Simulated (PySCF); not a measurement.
# SMILES [H]/N=C/C(C)=C=C, C5H7N

Geometry:
```tsv
atom	x (Å)	y (Å)	z (Å)
C1	2.296	-0.249	-0.704
C2	1.069	-0.300	-0.259
C3	-0.174	-0.342	0.186
C4	-0.707	-1.446	1.052
C5	-1.091	0.749	-0.184
N6	-2.296	0.753	0.223
H7	3.088	0.249	-0.132
H8	2.574	-0.703	-1.662
H9	-1.084	-1.030	1.999
H10	-1.567	-1.925	0.560
H11	0.062	-2.200	1.263
H12	-0.650	1.536	-0.824
H13	-2.788	1.579	-0.126
```

Method: GIAO PBE0/pcSseg-1 magnetisability, rotational g tensor and spin-rotation constants, non-relativistic, gas phase (PySCF). Geometry: PBE0-D3(BJ)/def2-SVP.

(1) Give the nuclear spin-rotation constants along the inertial axes (H = +C I·J) beside the isotropic shieldings.

(2) How do the rotational constants and the g tensor change when H7, H8, H9, H10, H11, H12, H13 are replaced by deuterium?

## Answers

(1) Rotational constants 7.1287, 2.3367, 1.8017 GHz. A star marks the isotopologue with that one atom substituted, in its own axes.
```tsv
atom	isotope	Caa (kHz)	Cbb (kHz)	Ccc (kHz)	mean (kHz)	σ (ppm)
N6	14N	2.033	0.533	0.062	0.876	-88.6
H7	1H	-0.368	-0.241	0.045	-0.188	26.0
H8	1H	-0.365	-0.241	0.044	-0.187	26.0
H9	1H	-0.457	-0.204	-0.041	-0.234	29.2
H10	1H	-0.459	-0.204	-0.040	-0.234	29.2
H11	1H	-0.254	-0.080	-0.205	-0.180	29.7
H12	1H	-0.447	0.212	-0.174	-0.137	23.0
H13	1H	0.084	0.148	-0.221	0.004	21.2
C1	13C*	1.536	0.312	0.653	0.834	103.8
C2	13C*	3.352	1.061	0.888	1.767	-48.5
C3	13C*	2.201	0.937	0.271	1.137	74.1
C4	13C*	0.992	0.335	0.247	0.524	169.2
C5	13C*	2.870	1.274	0.360	1.501	9.6
```
For the geometry as given, no vibrational averaging.

(2) Constants 5.4424, 2.0234, 1.5347 GHz; g -0.0533, -0.0160, -0.0019, against -0.0703, -0.0184, -0.0022 before.

The PySCF run behind this (13 atoms in its input) needed 15 s (wall time) on one thread of Arm Neoverse V1, with a peak memory of 0.68 GiB. The host was shared, so the time is rough.
